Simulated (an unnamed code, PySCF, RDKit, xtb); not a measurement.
# CHO+: from the formula to a structure, part 2 of 2

Task: start from the formula CHO+ (charge +1), draw up candidate structures, narrow them down in stages, and characterise the one that lies lowest at 298.15 K.

xtb, the unnamed code and PySCF; isolated molecules. The steps go on from the part before.

## 14. Electronic excitations (TD-B3LYP/def2-SVPD)

An in-house driver calls PySCF's response routines at TD-B3LYP/def2-SVPD; it has no typed input.

Output:

```text
coarse grid: 2792 points
cycle   1  E = -113.3289679563  dE =  6.689e-01  |g| = 6.676e-01  |ddm| = 2.029e+00
cycle   2  E = -112.6922116248  dE =  6.368e-01  |g| = 1.936e+00  |ddm| = 1.524e+00
cycle   3  E = -113.4362521377  dE = -7.440e-01  |g| = 7.107e-02  |ddm| = 1.120e+00
cycle   4  E = -113.4372784373  dE = -1.026e-03  |g| = 2.175e-02  |ddm| = 1.031e-01
cycle   5  E = -113.4373699846  dE = -9.155e-05  |g| = 2.038e-03  |ddm| = 1.969e-02
cycle   6  E = -113.4373708505  dE = -8.659e-07  |g| = 5.082e-04  |ddm| = 2.035e-03
final grid: 27792 points
cycle   7  E = -113.4641134027  dE = -3.346e-06  |g| = 5.323e-03  |ddm| = 1.480e-02
cycle   8  E = -113.4640823419  dE =  3.106e-05  |g| = 1.401e-02  |ddm| = 1.043e-02
cycle   9  E = -113.4641187045  dE = -3.636e-05  |g| = 7.082e-05  |ddm| = 7.549e-03
cycle  10  E = -113.4641187050  dE = -5.239e-10  |g| = 4.689e-05  |ddm| = 8.419e-05
cycle  11  E = -113.4641187055  dE = -4.183e-10  |g| = 6.391e-06  |ddm| = 3.560e-05
converged SCF energy = -113.4641187055

Static polarisability (au): isotropic 9.850, principal 7.700 7.700 14.151

Singlet excitations
state   eV       nm        f      main configurations
  1   9.2147    134.6   0.00000   H->L 0.38, H-1->L+1 0.38, H->L+1 0.11
  2   9.5738    129.5   0.00000   H->L 0.35, H-1->L+1 0.35, H->L+1 0.15
  3   9.5739    129.5   0.00000   H-1->L 0.35, H->L+1 0.35, H-1->L+1 0.15
  4  11.2452    110.3   0.00204   H-2->L+1 0.90, H-2->L 0.09
  5  11.2452    110.3   0.00204   H-2->L 0.90, H-2->L+1 0.09
  6  13.7714     90.0   0.00343   H-1->L+2 0.87, H-3->L 0.10
  7  13.7714     90.0   0.00343   H->L+2 0.87, H-3->L+1 0.10
  8  14.2247     87.2   0.22566   H-2->L+2 0.29, H-1->L 0.25, H->L+1 0.25

Triplet excitations (Tamm-Dancoff, eV): 7.4606 8.1528 8.1528
```

The roots found:

| excited state | energy (eV) | strength |
| --- | --- | --- |
| 1 | 9.215 | 0.0000 |
| 2 | 9.574 | 0.0000 |
| 3 | 9.574 | 0.0000 |
| 4 | 11.245 | 0.0020 |
| 5 | 11.245 | 0.0020 |
| 6 | 13.771 | 0.0034 |
| 7 | 13.771 | 0.0034 |
| 8 | 14.225 | 0.2257 |

## 15. NMR shieldings (GIAO PBE0/pcSseg-1)

An in-house driver calls PySCF's response routines at GIAO PBE0/pcSseg-1; it has no typed input.

Output:

```text
coarse grid: 2792 points
cycle   1  E = -113.2820567638  dE =  6.659e-01  |g| = 6.504e-01  |ddm| = 1.445e+00
cycle   2  E = -112.7925425038  dE =  4.895e-01  |g| = 1.765e+00  |ddm| = 1.004e+00
cycle   3  E = -113.3829862578  dE = -5.904e-01  |g| = 7.207e-02  |ddm| = 6.710e-01
cycle   4  E = -113.3839473834  dE = -9.611e-04  |g| = 2.163e-02  |ddm| = 4.881e-02
cycle   5  E = -113.3840300721  dE = -8.269e-05  |g| = 1.781e-03  |ddm| = 1.050e-02
cycle   6  E = -113.3840307000  dE = -6.279e-07  |g| = 3.861e-04  |ddm| = 1.125e-03
final grid: 27792 points
cycle   7  E = -113.4075476669  dE =  1.821e-05  |g| = 1.298e-02  |ddm| = 1.008e-02
cycle   8  E = -113.4074009524  dE =  1.467e-04  |g| = 3.143e-02  |ddm| = 1.640e-02
cycle   9  E = -113.4075774031  dE = -1.765e-04  |g| = 1.629e-04  |ddm| = 1.180e-02
cycle  10  E = -113.4075774092  dE = -6.097e-09  |g| = 4.650e-05  |ddm| = 1.042e-04
cycle  11  E = -113.4075774096  dE = -3.943e-10  |g| = 9.275e-06  |ddm| = 2.260e-05
converged SCF energy = -113.4075774096

GIAO shielding tensors (ppm)
atom      isotropic    diamagn.    paramagn.     s11        s22        s33       span
  0 C       37.876     259.486    -221.610    -78.689    -78.689    271.005    349.694
  1 O      -57.970     392.340    -450.310   -290.102   -290.101    406.294    696.396
  2 H       23.364      21.494       1.869     19.340     19.340     31.412     12.072
```

Isotropic shieldings, averaged over atoms that the bond graph makes equivalent (absolute, not shifts):

| atoms | shielding (ppm) |
| --- | --- |
| C1 | 37.9 |
| O2 | -58.0 |
| H3 | 23.36 |

## 16. One electron fewer at the same geometry (PBE0/def2-TZVPD)

Contents of input.yaml:

```yaml
crystal:
  periodic: [false, false, false]
  atoms:
    - symbol: C
      position_ang: [0.000000, 0.000000, -0.000182]
    - symbol: O
      position_ang: [0.000000, 0.000000, -1.118631]
    - symbol: H
      position_ang: [0.000000, 0.000000, 1.118813]
basis:
  gaussian: {orbitals: def2-TZVPD}
hamiltonian: {xc: {name: PBE0}}
magnetization: {spin_polarized: true, initial_magnetization: 1}
total_charge: 2
```

Command:

```bash
$ dft run input.yaml --threads 1 --pin off --max-ram 2610MiB --events-out events.jsonl --progress --plain --runs-dir runs
```

Output:

```text
Warning: RAYON_NUM_THREADS=1 ignored (pool sized by the plan → 1); use --threads N
[... 2 set-up lines as earlier in the session ...]
  parameter a = 0.25
  parameter kappa = 0.804
  parameter beta = 0.06672455060314922
  exchange = (1 - a)*pbe_x(kappa = kappa, mu = beta*pi^2/3) + a*exact_x
  correlation = pbe_c(beta = beta)
409 factors; their error is unknown
mean field evaluation 1: about -3028.4032 eV, gradient 9.4e1 eV
mean field evaluation 2: about -2848.7622 eV, gradient 1.8e2 eV
mean field evaluation 4: about -3058.0317 eV, gradient 1.8e1 eV
mean field evaluation 8: about -3059.8129 eV, gradient 2.6e-1 eV
mean field evaluation 16: about -3059.8208 eV, gradient 1.6e-3 eV
mean field evaluation 32: about -3028.4032 eV, gradient 9.4e1 eV
mean field -3061.16258085 eV, -112.4956499155 hartree, gradient 1.4e-5 eV, S^2 0.752568; 3 other end points of the search recorded, 0 dependent functions left out
reference -3061.16259425 eV, -112.4956504081 hartree; 7, 6 occupied and 79, 80 virtual orbitals, 409 factors
Total energy: -3061.16259425 eV, -112.4956504081 hartree
```

It took 1.8 s on 1 thread of Intel Xeon 6975P-C (Granite Rapids), shared host.

Difference from the parent: 26.39 eV.

## 17. One electron more at the same geometry (PBE0/def2-TZVPD)

Contents of input.yaml:

```yaml
crystal:
  periodic: [false, false, false]
  atoms:
    - {symbol: C, position_ang: [0.000000, 0.000000, -0.000182]}
    - {symbol: O, position_ang: [0.000000, 0.000000, -1.118631]}
    - {symbol: H, position_ang: [0.000000, 0.000000, 1.118813]}
basis:
  gaussian:
    orbitals: def2-TZVPD
magnetization:
  spin_polarized: true
  initial_magnetization: 1
scf:
  lower_state_search: off
hamiltonian:
  xc: {name: PBE0}
```

Command:

```bash
$ dft run input.yaml --threads 1 --pin off --max-ram 2610MiB --events-out events.jsonl --progress --plain --runs-dir runs
```

Output, cut to the lines that bear on the results:

```text
Warning: RAYON_NUM_THREADS=1 ignored (pool sized by the plan → 1); use --threads N
[... 2 set-up lines as earlier in the session ...]
[...]
409 factors; their error is unknown
[...]
mean field -3094.63284815 eV, -113.7256595521 hartree, gradient 6.6e-6 eV, S^2 0.754028; 0 other end points of the search recorded, 0 dependent functions left out
reference -3094.63287615 eV, -113.7256605809 hartree; 8, 7 occupied and 78, 79 virtual orbitals, 409 factors
Total energy: -3094.63287615 eV, -113.7256605809 hartree
Checks for a lower state left out: stability, starts, cluster_reference, orbital_swaps, neighbouring_geometries, increment
```

Run time: 0.46 s. Hardware: 1 thread of Intel Xeon 6975P-C (Granite Rapids), shared host.

Parent less the species with the added electron: 7.08 eV.

## 18. The triplet at the same geometry (PBE0/def2-TZVPD)

Contents of input.yaml:

```yaml
basis:
  gaussian:
    orbitals: def2-TZVPD
crystal:
  periodic: [false, false, false]
  atoms:
    - {symbol: C, position_ang: [0.000000, 0.000000, -0.000182]}
    - {symbol: O, position_ang: [0.000000, 0.000000, -1.118631]}
    - {symbol: H, position_ang: [0.000000, 0.000000, 1.118813]}
total_charge: 1
magnetization:
  spin_polarized: true
  initial_magnetization: 2
hamiltonian:
  xc: {name: PBE0}
```

Command:

```bash
$ dft run input.yaml --threads 1 --pin off --max-ram 2610MiB --events-out events.jsonl --progress --plain --runs-dir runs
```

Output, cut to the lines that bear on the results:

```text
Warning: RAYON_NUM_THREADS=1 ignored (pool sized by the plan → 1); use --threads N
[... 7 set-up lines as earlier in the session ...]
409 factors; their error is unknown
mean field evaluation 1: about -3063.1457 eV, gradient 6.2e1 eV
mean field evaluation 2: about -2968.3049 eV, gradient 1.4e2 eV
mean field evaluation 4: about -3076.1145 eV, gradient 1.8e1 eV
mean field evaluation 8: about -3077.5488 eV, gradient 8.7e-2 eV
mean field evaluation 16: about -3077.5595 eV, gradient 9.1e-3 eV
mean field evaluation 32: about -3077.5595 eV, gradient 1.6e-4 eV
mean field -3079.84162099 eV, -113.1820919799 hartree, gradient 5.3e-5 eV, S^2 2.008059; 2 other end points of the search recorded, 0 dependent functions left out
reference -3079.84164111 eV, -113.1820927191 hartree; 8, 6 occupied and 78, 80 virtual orbitals, 409 factors
Total energy: -3079.84164111 eV, -113.1820927191 hartree
```

It took 1.7 s on 1 thread of Intel Xeon 6975P-C (Granite Rapids), shared host.

It lies 7.71 eV above the singlet.

## 19. Stability of the closed-shell solution (PBE0/def2-SVP)

Contents of input.py:

```python
from pyscf import gto, dft

mol = gto.M(
    atom='C 0.000000 0.000000 -0.000182; O 0.000000 0.000000 -1.118631; H 0.000000 0.000000 1.118813',
    max_memory=1860,
    basis='def2-svp',
    charge=1,
    spin=0,
    verbose=3,
)

ks = dft.RKS(mol, xc='pbe0')
ks = ks.density_fit(auxbasis='def2-universal-jkfit')
ks.grids.level = 3
ks.max_cycle = 100
ks.kernel()
if not ks.converged:
    ks = ks.newton().run(ks.mo_coeff, ks.mo_occ)

etot = ks.e_tot
print('E(%s) = %.9f' % ('PBE0', etot))
mo_i, mo_e, stable_i, stable_e = ks.stability(internal=True, external=True, return_status=True)
print('stable: internal', stable_i, 'external', stable_e)
```

Command:

```bash
$ OMP_NUM_THREADS=1 python input.py
```

Output:

```text
converged SCF energy = -113.331812876414
E(PBE0) = -113.331812876
<class 'pyscf.df.df_jk.DFRKS'> wavefunction is stable in the internal stability analysis
<class 'pyscf.df.df_jk.DFRKS'> wavefunction is stable in the real -> complex stability analysis
<class 'pyscf.df.df_jk.DFRKS'> wavefunction is stable in the RHF/RKS -> UHF/UKS stability analysis
stable: internal True external True
```

## 20. Outcome

What follows sums up all 2 parts.

| quantity | value |
| --- | --- |
| lowest structure found | [CH+]=O, singlet, C∞v |
| next finalist | [C][OH] ‡, singlet, 38.4 kcal/mol higher in G |
| share at equilibrium, among the finalists | 100.0 % |
| funnel | 3 starts, 2 minima at GFN2-xTB, 4 screening runs, 3 relaxed, 3 ranked |
| harmonic wavenumbers, lowest and highest (PBE-D3(BJ)/def2-SVP) | 814 and 3151 cm⁻¹ |
| rotational constants, same geometry | 1.455 cm⁻¹ |
| HOMO energy (PBE0/def2-TZVPD) | -22.66 eV |
| LUMO energy (PBE0/def2-TZVPD) | -10.24 eV |
| HOMO–LUMO gap (PBE0/def2-TZVPD) | 12.42 eV |
| lowest excitation (TD-B3LYP/def2-SVPD) | 9.21 eV (f = 0.000) |
| lowest triplet excitation, same level, Tamm-Dancoff | 7.46 eV |
| vertical ionisation energy | 26.39 eV |
| vertical recombination energy (electron added) | 7.08 eV |
| vertical triplet less singlet | +7.71 eV |

**Reading.** `[CH+]=O` comes out lowest. Among the finalists first place is clear (38.4 kcal/mol); structures outside the list aren't covered. r2SCAN-D4/def2-SVP, PBE-D3(BJ)/def2-SVP, HF/def2-TZVPP and MP2/def2-TZVPP already put its bonding pattern lowest among the structures in one piece. The search is not exhaustive (a finite list of starts, one conformer a finalist), so a lower isomer can't be ruled out.

‡ marks the bonded skeleton alone, with all bonds drawn single: no Lewis structure was assigned that passes a check against the bond lengths.
